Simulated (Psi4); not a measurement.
# wB97X-D/def2-TZVP (ints tolerance 1e-08, sweep point 4) run of Na2 (SMILES [Na][Na])

What is the vertical electron affinity of Na2 at wB97X-D/def2-TZVP (ints tolerance 1e-08, sweep point 4)? Input form: a Python script.

The results are computed with Psi4 1.11.

4 further runs of the same task are left out: 4 set aside as unsound or not needed.

### Step 1. The system as given

Na2: 2 atoms, total charge 0, spin state singlet. SMILES: `[Na][Na]`. The shape comes from GFN2-xTB, which is rough for such elements, and wasn't checked as a minimum.

Bond lengths: Na1–Na2 2.737 Å.

### Step 2. A single-point energy at wB97X-D/def2-TZVP (ints tolerance 1e-08, sweep point 4)

na2.py reads:

```python
import psi4

psi4.set_memory('1600 MB')
psi4.set_num_threads(1)
psi4.core.set_output_file('psi4.out', False)

geom = psi4.geometry("""
0 1
Na     0.00000000     0.00000000     0.00000000
Na     0.00000000     0.00000000     5.17184025
units bohr
symmetry c1
""")

psi4.set_options({
    'basis': 'def2-TZVP',
    'puream': True,
    'scf_type': 'direct',
    'dft_radial_points': 99,
    'dft_spherical_points': 590,
    'ints_tolerance': 1e-08,
    'maxiter': 60,
})

energy_value, wavefunction = psi4.energy('WB97X-D', return_wfn=True)
print(f'total energy {energy_value:.8f} hartree = {energy_value * 27.211386:.5f} eV')
```

Launch:

```
$ python na2.py
```

psi4.out:

```text
[...]
  Running in c1 symmetry.
[...]
  Nuclear repulsion =   23.395927590764234
[...]
  Multiplicity = 1
[...]
  Nalpha       = 11
  Nbeta        = 11
[...]
    Number of basis functions: 64
[...]
   @DF-RKS iter   1:  -324.54670019893427   -1.85193e-01   1.70172e-03 ADIIS/DIIS
[...]
   @RKS iter   9:  -324.55097530777874   -4.94140e-10   6.60309e-08 DIIS
[...]
    Orbital Energies [Eh]
    ---------------------
    Doubly Occupied:
       1A    -38.597726     2A    -38.597725     3A     -2.317029
       4A     -2.316477     5A     -1.238260     6A     -1.234744
       7A     -1.234744     8A     -1.233973     9A     -1.233973
      10A     -1.232756    11A     -0.183932
[...]
  @RKS Final Energy:  -324.55097530777874
   => Energetics <=
    Nuclear Repulsion Energy =             23.3959275907642343
    One-Electron Energy =                -502.7534554762793277
    Two-Electron Energy =                 175.5837591414700398
    DFT Exchange-Correlation Energy =     -20.7741609550121424
    Empirical Dispersion Energy =          -0.0030456087215939
    VV10 Nonlocal Energy =                  0.0000000000000000
    Total Energy =                       -324.5509753077787423
[...]
 Multipole Moments:
 ------------------------------------------------------------------------------------
     Multipole            Electronic (a.u.)      Nuclear  (a.u.)        Total (a.u.)
 ------------------------------------------------------------------------------------
 L = 1.  Multiply by 2.5417464519 to convert [e a0] to [Debye]
 Dipole X            :          0.0000000            0.0000000            0.0000000
 Dipole Y            :          0.0000000            0.0000000            0.0000000
 Dipole Z            :         -0.0000000            0.0000000           -0.0000000
 Magnitude           :                                                    0.0000000
[...]
```

Standard output:

```text
total energy -324.55097531 hartree = -8831.48187 eV
```

It took 6.3 s on 1 thread of Intel Xeon Platinum 8259CL at 2.50GHz (Skylake/Cascade Lake), shared host; peak memory 0.37 GiB.

### Step 3. The doublet anion at the same level

job.py reads:

```python
import psi4

psi4.set_memory(1600000000)
psi4.set_num_threads(1)
psi4.set_output_file('psi4.out', False)

m = psi4.geometry("""
-1 2
Na     0.00000000     0.00000000     0.00000000
Na     0.00000000     0.00000000     5.17184025
units bohr
symmetry c1
""")

psi4.set_options({
    'basis': 'def2-TZVP',
    'reference': 'uks',
    'puream': True,
    'scf_type': 'direct',
    'dft_radial_points': 99,
    'dft_spherical_points': 590,
    'ints_tolerance': 1e-08,
    'maxiter': 150,
})

e_tot, wfn = psi4.energy('wb97x-d', return_wfn=True)
print(f'total energy {e_tot:.8f} hartree = {e_tot * 27.211386:.5f} eV')
```

Launch:

```
$ python job.py
```

psi4.out:

```text
[...]
  Running in c1 symmetry.
[...]
  Nuclear repulsion =   23.395927590764234
[...]
  Multiplicity = 2
[...]
  Nalpha       = 12
  Nbeta        = 11
[...]
    Number of basis functions: 64
[...]
   @DF-UKS iter   1:  -324.54199625692365   -1.80489e-01   1.89129e-03 DIIS/ADIIS
[...]
   @UKS iter  11:  -324.55743250281853   -6.17374e-08   7.79727e-07 DIIS
[...]
   @S^2 Observed:                7.829756951E-01
[...]
    Orbital Energies [Eh]
    ---------------------
    Alpha Occupied:
       1A    -38.464381     2A    -38.464381     3A     -2.183619
       4A     -2.183042     5A     -1.104825     6A     -1.101409
       7A     -1.101409     8A     -1.100658     9A     -1.100658
      10A     -1.099178    11A     -0.071972    12A     -0.012470
    Alpha Virtual:
      13A      0.126561    14A      0.126561    15A      0.137505
      16A      0.163113    17A      0.163113    18A      0.163792
      19A      0.177413    20A      0.254476    21A      0.298806
      22A      0.298806    23A      0.315451    24A      0.347830
      25A      0.347831    26A      0.358527    27A      0.358527
[...]
  @UKS Final Energy:  -324.55743250281853
   => Energetics <=
    Nuclear Repulsion Energy =             23.3959275907642343
    One-Electron Energy =                -505.6529238327320286
    Two-Electron Energy =                 178.4955470585781256
    DFT Exchange-Correlation Energy =     -20.7929377107072142
    Empirical Dispersion Energy =          -0.0030456087215939
    VV10 Nonlocal Energy =                  0.0000000000000000
    Total Energy =                       -324.5574325028185285
[...]
 Multipole Moments:
 ------------------------------------------------------------------------------------
     Multipole            Electronic (a.u.)      Nuclear  (a.u.)        Total (a.u.)
 ------------------------------------------------------------------------------------
 L = 1.  Multiply by 2.5417464519 to convert [e a0] to [Debye]
 Dipole X            :          0.0000000            0.0000000            0.0000000
 Dipole Y            :          0.0000000            0.0000000            0.0000000
 Dipole Z            :          0.0000000            0.0000000            0.0000000
 Magnitude           :                                                    0.0000000
[...]
```

Standard output:

```text
total energy -324.55743250 hartree = -8831.65758 eV
```

Wall time 8.4 s (1 thread of Intel Xeon Platinum 8259CL at 2.50GHz (Skylake/Cascade Lake), shared host); peak memory 0.37 GiB.

### Step 4. Outcome

Level: wB97X-D/def2-TZVP (ints tolerance 1e-08, sweep point 4).

```
                                         quantity          value
                        singlet Na2: total energy  -324.55098 Eh
                       singlet Na2: dipole moment         0.00 D
                         singlet Na2: HOMO energy       -5.01 eV
                         singlet Na2: LUMO energy       -0.09 eV
                       singlet Na2: HOMO–LUMO gap        4.91 eV
                   singlet Na2: dispersion energy   -8.00 kJ/mol
                      doublet anion: total energy  -324.55743 Eh
doublet anion: HOMO energy (highest over α and β)       -0.34 eV
 doublet anion: LUMO energy (lowest over α and β)        2.52 eV
                 doublet anion: dispersion energy   -8.00 kJ/mol
                              doublet anion: ⟨S²⟩          0.783
vertical electron affinity (to the doublet anion)       0.176 eV
```

At fixed nuclei the extra electron is bound by 0.18 eV (17.0 kJ/mol). The basis has no diffuse functions, so the error can be as large as this value.
